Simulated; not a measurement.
Species: Cl, charge 0, doublet.

Total energies in hartree. UHF or UKS for unpaired electrons; spin-orbit terms are left out. Correlated methods leave the cores frozen. No relativity.

| species | HF/aug-cc-pV(T+d)Z | CCSD(T)/aug-cc-pV(T+d)Z | HF/aug-cc-pV(Q+d)Z | CCSD(T)/aug-cc-pV(Q+d)Z | CCSDT(Q)/aug-cc-pV(Q+d)Z |
|---|---|---|---|---|---|
| 1: Cl (doublet) | -459.48609 | -459.67786 | -459.48924 | -459.69589 | -459.69687 |
| 2: Cl- (singlet) | -459.57348 | -459.80663 | -459.57635 | -459.82839 | -459.82933 |

Problem. Work out the electron affinity (Cl- (singlet) against Cl (doublet)) in eV: take Hartree-Fock from aug-cc-pV(Q+d)Z, extrapolate the CCSD(T) correlation energy as X^-3 (X = 3, 4), and add CCSDT(Q) - CCSD(T) in aug-cc-pV(Q+d)Z. 1 hartree = 27.211 eV.

Solution. 
Species 1: correlation (64·(-0.20665) - 27·(-0.19177))/37 = -0.21751; step -0.00098; E1 = -459.48924 + (-0.21751) + (-0.00098) = -459.70773
Species 2: correlation (64·(-0.25204) - 27·(-0.23315))/37 = -0.26582; step -0.00094; E2 = -459.57635 + (-0.26582) + (-0.00094) = -459.84311
+1·E1 -1·E2 = 0.13538 hartree = 3.68 eV. Measured: 3.61 eV (pymatgen's periodic table). The composite differs from it by +0.07 eV; core, relativistic and spin-orbit terms are not in it.
